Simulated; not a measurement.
in.yaml

```yaml
crystal:
  periodic: [false, false, false]
  atoms:
    - {symbol: Al, position_ang: [0.005625, -0.090509, 0.612161]}
    - {symbol: Be, position_ang: [0.005625, 0.142245, -1.695055]}
    - {symbol: H, position_ang: [0.005625, 0.994918, 1.791755]}
    - {symbol: H, position_ang: [-0.206500, 0.156066, -3.022899]}
basis:
  gaussian: {orbitals: 6-31G}
magnetization: {spin_polarized: false, initial_magnetization: 1}
correlation: {method: fic_mrcisd_q, electrons: all, active_space: {window: {electrons: 3, orbitals: 2}, states: [{multiplicity: 2, weights: [1, 1, 1]}]}}
accuracy: high
scf: {lower_state_search: full}
```

```sh
$ dft run in.yaml --threads 1 --pin off --events-out ev --progress --plain --max-ram 2393MiB
```

Log:

```
579 factors; integrals over basis functions are off by at most 3.6e-9 eV
mean field evaluation 1: about -7009.1064 eV, gradient 9.0e0 eV
mean field evaluation 2: about -7009.1060 eV, gradient 9.0e0 eV
mean field evaluation 4: about -7010.0645 eV, gradient 5.7e-1 eV
mean field evaluation 8: about -7010.0729 eV, gradient 4.3e-3 eV
mean field evaluation 16: about -7010.0087 eV, gradient 6.7e-1 eV
mean field evaluation 32: about -7006.2995 eV, gradient 6.1e0 eV
mean field evaluation 64: about -7010.0730 eV, gradient 1.5e-2 eV
mean field -7010.07293777 eV, -257.6154288648 hartree, gradient 1.2e-8 eV, S^2 0.750000; 7 other end points of the search recorded, 0 dependent functions left out
reference -7010.07293777 eV, -257.6154288648 hartree; 10, 9 occupied and 16, 17 virtual orbitals, 579 factors
Error: 3 states are sought, and the space of determinants holds 2 states of this symmetry and spin
```

The run gave no result to rely on (stopped by an error).

Ran on 1 thread of INTEL XEON PLATINUM 8581C, shared host: 0.33 s wall, 0.16 GiB peak host memory.

Hardware used: one thread of Intel Xeon Platinum 8581C. The machine was shared with other jobs. The program was a development build.
